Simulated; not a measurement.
in.yaml

```yaml
crystal:
  periodic: [false, false, false]
  atoms:
    - {symbol: B, position_ang: [0.000000, 0.000000, 0.000000]}
    - {symbol: B, position_ang: [0.000000, 0.000000, 1.948000]}
basis:
  gaussian: {orbitals: cc-pVDZ}
magnetization: {spin_polarized: false, initial_magnetization: 2}
correlation: {active_space: {window: {electrons: 4, orbitals: 4}, states: [{multiplicity: 3, irrep: E1u, weights: [1]}]}}
```

```sh
$ dft run in.yaml --threads 1 --pin off --events-out ev --progress --plain --max-ram 2393MiB
```

(1) One thing in this input was set wrong on purpose, beside settings that are merely unusual. What is the gravest fault, and what does the program do?

## Answers

(1) Irrep not in the group. How the run ends: stopped by an error.
```
492 factors; integrals over basis functions are off by at most 9.9e-8 eV
mean field evaluation 1: about -1334.9581 eV, gradient 3.9e0 eV
mean field evaluation 2: about -1334.9593 eV, gradient 3.9e0 eV
mean field evaluation 4: about -1335.1715 eV, gradient 4.3e-1 eV
mean field evaluation 8: about -1335.1735 eV, gradient 3.6e-5 eV
mean field evaluation 16: about -1335.9211 eV, gradient 2.6e0 eV
mean field evaluation 32: about -1336.0107 eV, gradient 2.1e-1 eV
mean field evaluation 64: about -1336.0105 eV, gradient 1.4e-6 eV
mean field evaluation 96: about -1335.1939 eV, gradient 8.5e-2 eV
mean field evaluation 128: about -1335.1735 eV, gradient 2.6e-4 eV
mean field -1336.07564875 eV, -49.0998744670 hartree, gradient 2.9e-6 eV, S^2 2.000000; 14 other end points of the search recorded, 0 dependent functions left out
reference -1336.01047423 eV, -49.0974793476 hartree; 6, 4 occupied and 22, 24 virtual orbitals, 492 factors
Error: the irrep E1u is not accepted for these orbitals, which take Ag, B3u, B2u, B1g, B1u, B2g, B3g, Au, or 1 to 8
```

Cost: the run behind this (2 atoms in its input) lasted 0.45 s of wall time on one thread of Arm Neoverse V1. The host was shared, so the time is rough. The program was a development build.
